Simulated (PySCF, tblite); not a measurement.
Isomers of [C3H8OP]- (charge -1), one GFN2-xTB conformer each. Single-point energies are computed at PBE0/pcSseg-1 (PySCF, gas phase, no added dispersion term), electronic only.

| SMILES | GFN2-xTB relative energy (kJ/mol) |
| --- | --- |
| COCC[PH-] | 0.0 |
| COC[P-]C | 14.5 |

Conformers: `[CH3:1][O:2][CH2:3][CH2:4][PH-:5]` (charge -1) with C1–O2–C3–C4 179°, O2–C3–C4–P5 -179°, C3–C4–P5–H -65°; `[CH3:1][O:2][CH2:3][P-:4][CH3:5]` (charge -1) with C1–O2–C3–P4 57°, O2–C3–P4–C5 177°.

Q: What does PBE0/pcSseg-1 give for the same structures?

A: 
| SMILES | PBE0/pcSseg-1 E (Eh) | PBE0/pcSseg-1 (kJ/mol) | GFN2-xTB (kJ/mol) | point group |
| --- | --- | --- | --- | --- |
| COCC[PH-] | -535.28119 | 0.0 | 0.0 | – |
| COC[P-]C | -535.27110 | 26.5 | 14.5 | C1 |

Both levels put the same isomer lowest. 

Q: What happens when harmonic zero-point energies from GFN2-xTB frequencies are added?

A: 
```csv
SMILES,ZPE (kJ/mol),electronic (kJ/mol),with ZPE (kJ/mol)
COCC[PH-],271.1,0.0,0.0
COC[P-]C,273.1,26.5,28.4
```

The zero-point energies span 2.0 kJ/mol. The order is unchanged.

Wall time of the runs with 13 atoms in the input, where recorded: PBE0/pcSseg-1 NMR shielding in PySCF (2 runs), 11 to 12 s each. They ran on one thread of Intel Xeon 6975P-C (where recorded). Each time covers all that its run computed. Some hosts were shared with other jobs.
